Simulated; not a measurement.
Input (wB97X-V/def2-TZVPD):

Input:
```yaml
crystal:
  periodic: [false, false, false]
  atoms:
    - {symbol: Al, position_ang: [-0.00000000, -0.00000000, -0.11870982]}
    - {symbol: H, position_ang: [0.00000000, 0.00000000, 1.54322771]}
basis:
  gaussian:
    orbitals: def2-TZVPD
hamiltonian:
  xc: {name: wB97X-V}
magnetization: {spin_polarized: true, initial_magnetization: 2}
```

Output:

```
Functional definition: wB97X-V
integrals: 0.01 GiB planned
324 factors; their error is unknown
integrals: 0.05 GiB planned
117 factors; integrals over basis functions are off by at most 5.7e-5 eV
mean field: 0.18 GiB planned
mean field evaluation 1: about -6608.2658 eV, gradient 4.5e0 eV
mean field evaluation 2: about -6608.5548 eV, gradient 1.6e0 eV
mean field evaluation 4: about -6608.6168 eV, gradient 3.6e-1 eV
mean field evaluation 8: about -6608.6319 eV, gradient 6.1e-2 eV
mean field evaluation 16: about -6608.6321 eV, gradient 2.5e-5 eV
mean field -6608.63206522 eV, -242.8627489051 hartree, gradient 2.5e-5 eV, S^2 2.005388; 0 other end points of the search recorded, 0 dependent functions left out
reference -6608.63206633 eV, -242.8627489458 hartree; 8, 6 occupied and 44, 46 virtual orbitals, 324 factors
Total energy: -6608.63206633 eV, -242.8627489458 hartree
```

This state (charge 0, triplet) is run at the relaxed geometry of the species with charge 0 and multiplicity 1, and is a spin state other than that species' own.
